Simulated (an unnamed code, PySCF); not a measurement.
System: N (charge 0, quartet).

Quantity: ionisation energy (to the triplet state of charge +1; each state is the SCF solution reached for its spin), in eV. Correlated levels leave the core frozen unless marked. Open shells are spin-unrestricted. Spin-orbit coupling is left out. No relativistic terms. CBS(X,Y): correlation extrapolated as X^-3; Hartree-Fock from the larger set. The bracket is a focal-point correction in the basis named.

```
level                                                        program  ionisation energy (eV)
-----------------------------------------------------------  -------  ----------------------
HF/aug-cc-pVQZ                                               unnamed                   13.89
SVWN5/def2-TZVPD                                             unnamed                   15.00
B3LYP/def2-TZVPD                                             unnamed                   14.65
BHLYP/def2-TZVPD                                             unnamed                   14.44
MP2/CBS(aug-cc-pVTZ,aug-cc-pVQZ)                             unnamed                   14.64
MP2/CBS(def2-TZVPPD,def2-QZVPPD)                             unnamed                   14.64
RI-MP2/aug-cc-pVTZ                                           unnamed                   14.59
RI-MP2/def2-QZVPPD                                           unnamed                   14.61
SCS-MP2/def2-SVPD                                            unnamed                   14.32
SCS-MP2/def2-TZVPPD                                          unnamed                   14.32
SCS-MP2/aug-cc-pVQZ                                          unnamed                   14.35
CCSD/CBS(def2-TZVPPD,def2-QZVPPD)                            unnamed                   14.49
RI-MP2/CBS(def2-TZVPPD,def2-QZVPPD)+[CCSD(T)-MP2]/def2-SVPD  unnamed                   14.49
CCSD(T)/CBS(def2-TZVPPD,def2-QZVPPD)                         unnamed                   14.52
CCSD(T)/CBS(aug-cc-pVTZ,aug-cc-pVQZ)                         unnamed                   14.52
```

For comparison, minus the highest occupied orbital energy (PySCF): 8.59 eV at M06-L/def2-TZVPD, 15.53 eV at HF/def2-TZVPD, 8.01 eV at BLYP/def2-TZVPD.

The unnamed code is an electronic-structure program.
